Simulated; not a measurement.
A made-up structure of C₂H₂OS, closed shell:

```
6
angstrom
C 1.6720 0.6913 -0.1282
C 0.6745 -0.1643 0.1094
O -0.3677 -1.1188 0.3846
S -1.9763 -0.9084 0.1138
H 2.5644 1.4413 -0.3360
H -2.5669 0.0589 -0.1436
```

It is relaxed with PBE-D4/def2-SVP and then PBE0-D4/def2-TZVP. Atoms count as bonded within 1.22 times the sum of their covalent radii (H–H: 0.88 Å). The end point is not checked to be a true minimum.

(1) Does its bonding change? (Judge from chemistry; the calculation decides.)

Answers

(1) The calculation gives: No: no bond forms or breaks.

Where it ends: The first stage lowers the energy by 2.93 eV in 11 steps. It ends as C₂H₂OS (C#COS):
```xyz
6
angstrom
C 1.4937 0.6090 -0.1461
C 0.5969 -0.1105 0.1906
O -0.3428 -0.8975 0.6167
S -1.7364 -0.9822 -0.3440
H 2.2964 1.2376 -0.4456
H -2.3078 0.1436 0.1284
```

For scale, one of the runs: PBE0-D4/def2-TZVP relaxation, 142 basis functions, launched by `dft run in.yaml --threads 2 --pin off --events-out ev --progress --plain --max-ram 4352MiB`. Hardware: 2 CPU threads of an Arm Neoverse V2, shared host. Wall time about 14 s.
